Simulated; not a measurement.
Molecule: C₃H₁₃NSi₂, charge 0, multiplicity 1. SMILES: C(N([SiH3])[SiH3])(C)C
Coordinates optimised at B3LYP-D3(BJ)/def2-TZVP:
```xyz
19

C      1.5444     0.2405     1.5845
C      1.1809    -0.1541     0.1561
C      1.8952     0.7178    -0.8751
N     -0.2911    -0.1524    -0.0620
Si    -0.9030    -1.5482    -0.8789
Si    -1.2691     1.1743     0.4713
H      2.6205     0.1501     1.7409
H      1.2699     1.2783     1.7905
H      1.0335    -0.3967     2.3067
H      1.5249    -1.1855     0.0131
H      1.6074     1.7644    -0.7620
H      2.9784     0.6488    -0.7553
H      1.6403     0.4028    -1.8874
H     -2.3681    -1.4189    -1.0266
H     -0.2823    -1.7057    -2.2201
H     -0.5855    -2.7824    -0.1150
H     -0.6507     2.4739     0.1101
H     -2.5859     1.0550    -0.1893
H     -1.4783     1.1918     1.9412
```


Wanted: enthalpy of formation at 298 K (from the atomisation energy, B3LYP-D3(BJ)/def2-TZVP harmonic zero-point and thermal terms from the program, and the atoms' enthalpies of formation in the G2/97 table, which holds older values for B and Si; no spin-orbit terms, and no core term in the frozen-core levels), in kcal/mol. Cores are frozen in the correlated levels unless marked. Open shells are spin-unrestricted. Spin-orbit coupling is left out. No relativistic terms. The coupled-cluster limit lacks core correlation, which all-electron functionals hold. CBS marks a two-point X^-3 extrapolation of the correlation energy; Hartree-Fock from the larger set. [CCSD(T)-MP2]/basis is that difference in the basis named.

| level | program | enthalpy of formation at 298 K (kcal/mol) |
|---|---|---|
| PBE/def2-TZVPD | unnamed code | -21.6 |
| r2SCAN/def2-TZVPD | unnamed code | -18.4 |
| B3LYP-D4/def2-TZVPD | unnamed code + dftd4 | -27.9 |
| PBE0/6-31G* | unnamed code | -5.8 |
| PBE0/def2-SVP | unnamed code | -15.3 |
| r2SCAN0/def2-TZVPD | unnamed code | -6.1 |
| HSE06-D3(BJ)/def2-TZVPD | unnamed code + dftd3 | -20.9 |

Question: Predict the RI-MP2/CBS(aug-cc-pV(T+d)Z,aug-cc-pV(Q+d)Z)+[CCSD(T)-MP2]/aug-cc-pV(T+d)Z result.

Answer: -28.6 kcal/mol, so HSE06-D3(BJ)/def2-TZVPD differs from it by 7.7 kcal/mol.
